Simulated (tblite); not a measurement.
# Si3H8 (trisilane): GFN2-xTB

Aim: the energy change on altering one bond length of Si3H8 (trisilane) at GFN2-xTB, from 2 runs. Input form: a Python script.

The calculation is run with tblite 0.8.0.

8 further runs of the same task are left out: 8 set aside as unsound or not needed.

### Step 1. The structure to begin with

Si3H8 has 11 atoms, charge 0, and is taken as a singlet. As SMILES, `[SiH3][SiH2][SiH3]`. Geometry: optimised at GFN2-xTB.

Bond lengths: Si1–Si2 2.315 Å, Si2–Si3 2.315 Å, Si1–H4 1.465 Å, Si1–H5 1.466 Å, Si1–H6 1.466 Å, Si2–H7 1.474 Å, Si2–H8 1.474 Å, Si3–H9 1.466 Å, Si3–H10 1.466 Å, Si3–H11 1.465 Å. Some angles: Si1–Si2–Si3 116.1°, Si1–Si2–H7 109.3°, Si1–Si2–H8 109.3°, Si3–Si2–H7 109.3°, Si3–Si2–H8 109.3°, Si2–Si1–H4 114.4°, Si2–Si1–H5 111.6°, Si2–Si1–H6 111.6°, Si2–Si3–H9 111.6°, Si2–Si3–H10 111.6°.

### Step 2. Vibrational wavenumbers at GFN2-xTB

start.xyz

```xyz
11

Si    -1.338799     1.368890    -0.548599
Si    -0.423624    -0.738820    -0.270452
Si     1.652738    -0.821461     0.748923
H     -2.651299     1.377369    -1.198726
H     -0.473932     2.229109    -1.361366
H     -1.513377     2.054278     0.735263
H     -0.350739    -1.413811    -1.578528
H     -1.368499    -1.584306     0.480818
H      1.615300    -0.242914     2.095198
H      2.652620    -0.056414    -0.001809
H      2.199600    -2.171908     0.899269
```

xtb_job.py

```python
import json
import numpy as np
from tblite.interface import Calculator
from tblite.interface import symbols_to_numbers
from ase.data import atomic_masses

symbols = list(map(str, np.loadtxt("start.xyz", skiprows=2, usecols=0, dtype=str, ndmin=1)))
numbers = np.array(symbols_to_numbers(symbols))
positions = np.loadtxt("start.xyz", skiprows=2, usecols=(1, 2, 3), ndmin=2) / 0.5291772

calculator = Calculator("GFN2-xTB", numbers, positions, charge=0, uhf=0)
calculator.set("verbosity", 0)
calculator.set("accuracy", 0.01)
result = calculator.singlepoint()
h = 0.005  # bohr
n = positions.size
H, D = np.zeros((n, n)), np.zeros((n, 3))
for a in range(n):
    g, d = [], []
    for sign in (1, -1):
        x = positions.ravel().copy()
        x[a] += sign * h
        calculator.update(x.reshape(-1, 3))
        y = calculator.singlepoint()
        g.append(y.get('gradient').ravel())
        d.append(y.get('dipole'))
    H[a], D[a] = (g[0] - g[1]) / (2 * h), (d[0] - d[1]) / (2 * h)
mass = np.repeat(atomic_masses[numbers], 3)
H = (H + H.T) / 2 / np.sqrt(np.outer(mass, mass))
# project out translations and rotations
com = positions - atomic_masses[numbers] @ positions / atomic_masses[numbers].sum()
T = [np.tile(v, len(numbers)) for v in np.eye(3)] + [np.cross(com, v).ravel() for v in np.eye(3)]
U, sv, _ = np.linalg.svd((np.array(T) * np.sqrt(mass)).T)
Q = U[:, (sv > 1e-3 * sv.max()).sum():]
w, V = np.linalg.eigh(Q.T @ H @ Q)
freq = np.sign(w) * np.sqrt(np.abs(w)) * 5140.487
inten = (((Q @ V).T / np.sqrt(mass)) @ D) ** 2
inten = inten.sum(axis=1) * 974.88
print(f"E = {result.get('energy'):.8f} Eh, max gradient {np.abs(result.get('gradient')).max():.2e} Eh/bohr")
print("mode   frequency/cm^-1   IR/(km/mol)")
for i, (v, s) in enumerate(zip(freq, inten), 1):
    print(f"{i:4d} {v:14.2f} {s:14.3f}")
zpe = freq[freq > 0].sum() / 2 / 219474.63
print(f"imaginary modes: {(freq < -10).sum()}, zero-point energy {zpe:.6f} Eh = {zpe * 27.211386:.4f} eV")
out = {k: np.asarray(result.get(k)).tolist() for k in ("energy", "gradient", "charges", "dipole", "orbital-energies", "orbital-occupations")}
out.update(symbols=symbols, positions=(positions * 0.529177210903).tolist(), frequencies=freq.tolist(), intensities=inten.tolist(), zpe=zpe)
json.dump(out, open("results.json", "w"))
```

Command:

```
$ python xtb_job.py
```

The program printed:

```text
E = -9.23577277 Eh, max gradient 1.99e-05 Eh/bohr
mode   frequency/cm^-1   IR/(km/mol)
   1          30.00          0.001
   2          34.12          0.000
   3          98.27          1.953
   4         318.59         50.266
   5         394.19         16.678
   6         405.44         24.171
   7         406.65          0.034
   8         457.09         15.913
   9         473.31         23.890
  10         503.08         17.482
  11         573.69          0.000
  12         621.93        832.823
  13         780.21        623.882
  14         791.58        423.107
  15         813.68         97.415
  16         822.14        253.430
  17         822.75          0.225
  18         832.55        246.361
  19         847.05         52.493
  20        2142.89        289.426
  21        2146.44        120.938
  22        2222.48          0.220
  23        2224.50         55.174
  24        2234.70        919.468
  25        2235.07        544.123
  26        2237.08        128.102
  27        2240.84        316.775
imaginary modes: 0, zero-point energy 0.063129 Eh = 1.7178 eV
```

Run time: 1.5 s. Hardware: 1 thread of Intel Xeon at 2.50GHz (Skylake/Cascade Lake), shared host.

### Step 3. The distorted shape: energy and forces at GFN2-xTB

job.py

```python
# GFN2-xTB energy and gradient
import json
import numpy as np
from tblite.interface import Calculator

symbols = ["Si", "Si", "Si", "H", "H", "H", "H", "H", "H", "H", "H"]
numbers = np.array([14, 14, 14, 1, 1, 1, 1, 1, 1, 1, 1])
positions = np.array([
    [-1.469035, 1.681686, -0.588280],
    [-0.429130, -0.747700, -0.272480],
    [1.647750, -0.818190, 0.746270],
    [-2.781975, 1.707156, -1.236250],
    [-0.596725, 2.538436, -1.396940],
    [-1.636075, 2.362486, 0.698990],
    [-0.355090, -1.421780, -1.580690],
    [-1.374160, -1.593960, 0.477800],
    [1.603940, -0.233000, 2.089150],
    [2.640610, -0.045720, -0.006100],
    [2.207340, -2.161940, 0.903760],
]) / 0.5291772

xtb = Calculator("GFN2-xTB", numbers, positions, charge=0, uhf=0)
xtb.set("accuracy", 0.1)
xtb.add("spin-polarization", 1.0)
result = xtb.singlepoint()

print(f"Total energy: {result.get('energy') * 27.211386:.8f} eV")
eps = np.atleast_2d(result.get("orbital-energies")) * 27.211386
occ = np.atleast_2d(result.get("orbital-occupations"))
filled = occ.sum(axis=0) if eps.shape[0] == 1 else occ[0]
homo = np.nonzero(filled > 0.5)[0].max()
print("  MO   occupation   energy/eV")
for i in range(max(0, homo - 4), min(eps.shape[1], homo + 5)):
    print(f"{i + 1:4d} {filled[i]:10.4f} {eps[0, i]:12.4f}")
mu = result.get("dipole") * 2.541746
print(f"Dipole moment: {np.linalg.norm(mu):.4f} D, components " + " ".join(f"{c:.4f}" for c in mu))
q = result.get("charges")
g = result.get("gradient")
print("atom     charge      dE/dx        dE/dy        dE/dz   (Eh/bohr)")
for i, s in enumerate(symbols):
    print(f"{s:<2}{i + 1:<3} {q[i]:9.4f} {g[i, 0]:12.7f} {g[i, 1]:12.7f} {g[i, 2]:12.7f}")
print(f"gradient norm {np.linalg.norm(g):.6f} Eh/bohr")
out = {k: np.asarray(result.get(k)).tolist() for k in ("energy", "gradient", "charges", "dipole", "orbital-energies", "orbital-occupations")}
out.update(symbols=symbols, positions=(positions * 0.529177210903).tolist())
json.dump(out, open("results.json", "w"))
```

Command:

```
$ python job.py
```

The program printed:

```text
------------------------------------------------------------
  cycle        total energy    energy error   density error
------------------------------------------------------------
      1     -9.151200986447  -9.2304329E+00   1.1303743E-01
      2     -9.220462581357  -6.9261595E-02   5.2597581E-02
      3     -9.221152518732  -6.8993738E-04   2.3376280E-02
      4     -9.221032115987   1.2040275E-04   1.1346854E-02
      5     -9.221465263540  -4.3314755E-04   5.0839680E-03
      6     -9.221491096738  -2.5833198E-05   3.0772767E-03
      7     -9.221491915444  -8.1870606E-07   1.2454287E-03
      8     -9.221492918968  -1.0035239E-06   6.9539509E-04
      9     -9.221493743041  -8.2407291E-07   3.4061390E-04
     10     -9.221493855430  -1.1238877E-07   1.0232416E-04
     11     -9.221493897096  -4.1665819E-08   3.9574953E-05
     12     -9.221493903577  -6.4815335E-09   8.7300725E-06
     13     -9.221493903876  -2.9898040E-10   3.3374257E-06
     14     -9.221493903898  -2.1652014E-11   9.6147333E-07
------------------------------------------------------------

 total:                                   0.025 sec
Total energy: -250.92963012 eV
  MO   occupation   energy/eV
   6     1.0000     -11.4988
   7     1.0000     -11.4971
   8     1.0000     -11.3965
   9     1.0000     -10.2453
  10     1.0000      -9.4510
  11     0.0000      -6.0954
  12     0.0000      -5.4789
  13     0.0000      -5.2519
  14     0.0000      -4.9167
Dipole moment: 0.2875 D, components -0.1724 -0.2048 -0.1049
atom     charge      dE/dx        dE/dy        dE/dz   (Eh/bohr)
Si1      0.3621   -0.0105588    0.0237903   -0.0033382
Si2      0.2920    0.0084698   -0.0248170    0.0022147
Si3      0.3557    0.0023566   -0.0023247    0.0009501
H 4     -0.1110   -0.0001196    0.0020775    0.0001521
H 5     -0.1215   -0.0010073    0.0017055    0.0000874
H 6     -0.1217   -0.0006687    0.0016956   -0.0006733
H 7     -0.1326    0.0007938   -0.0016508    0.0008053
H 8     -0.1322    0.0011254   -0.0016808   -0.0000506
H 9     -0.1384    0.0001123    0.0002126   -0.0001686
H 10    -0.1383    0.0000266    0.0002595    0.0001910
H 11    -0.1141   -0.0005301    0.0007323   -0.0001698
gradient norm 0.037606 Eh/bohr
```

Run time: 0.4 s. Hardware: 1 thread of Intel Xeon at 2.50GHz (Skylake/Cascade Lake), shared host.

### Step 4. What came out

At GFN2-xTB:

```
                                                           quantity         value
                                          first shape: total energy   -9.23577 Eh
                                         first shape: dipole moment        0.16 D
                                           first shape: HOMO energy      -9.74 eV
                                           first shape: LUMO energy      -5.77 eV
                                         first shape: HOMO–LUMO gap       3.96 eV
                              first shape: largest force on an atom    0.001 eV/Å
                            first shape: lowest harmonic wavenumber       30 cm⁻¹
                           first shape: highest harmonic wavenumber     2241 cm⁻¹
                                     first shape: zero-point energy  165.7 kJ/mol
                                      distorted shape: total energy   -9.22149 Eh
                                     distorted shape: dipole moment        0.29 D
                                       distorted shape: HOMO energy      -9.45 eV
                                       distorted shape: LUMO energy      -6.10 eV
                                     distorted shape: HOMO–LUMO gap       3.36 eV
                          distorted shape: largest force on an atom    1.353 eV/Å
energy change with the Si1–Si2 bond stretched from 2.315 to 2.661 Å      0.389 eV
```

In words: With the Si1–Si2 bond stretched from 2.315 to 2.661 Å the energy rises by 0.39 eV (37.5 kJ/mol). All 27 modes (first shape) are real, so the shape is a minimum at this level. Mulliken charges (distorted shape) run from -0.14 on H9 to +0.36 on Si1.
